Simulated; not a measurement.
Molecule: sum formula H4Si2OF (charge 0, doublet). It need not be the lowest isomer of its formula. 
Coordinates optimised at B3LYP-D3(BJ)/def2-TZVP:
```
O
Si 1 1.6228
F 2 1.6005 1 109.46
Si 1 1.6471 2 150.83 3 -45.73
H 2 1.4709 3 107.79 1 118.24
H 2 1.4739 5 113.28 3 -118.45
H 4 1.4865 1 107.46 2 -160.00
H 4 1.4901 7 110.53 1 -119.43
```
Charge 0, spin multiplicity 2.


Wanted: enthalpy of formation at 298 K (from the atomisation energy, B3LYP-D3(BJ)/def2-TZVP harmonic zero-point and thermal terms from the program, and the atoms' enthalpies of formation in the G2/97 table, which holds older values for B and Si; no spin-orbit terms, and no core term in the frozen-core levels), in kJ/mol. Correlated levels leave the core frozen unless marked. Open shells are spin-unrestricted. Spin-orbit coupling is left out. No relativistic terms. The coupled-cluster limit lacks core correlation, which all-electron functionals hold. Basis-set limits of correlation are two-point, X^-3; Hartree-Fock from the larger set.

| level | program | enthalpy of formation at 298 K (kJ/mol) |
|---|---|---|
| B97M-V/def2-TZVPD | unnamed code | -594.3 |

Task: What does CCSD(T)/CBS(aug-cc-pV(T+d)Z,aug-cc-pV(Q+d)Z) give?

Result: -619.3 kJ/mol, so B97M-V/def2-TZVPD differs from it by 25.0 kJ/mol.
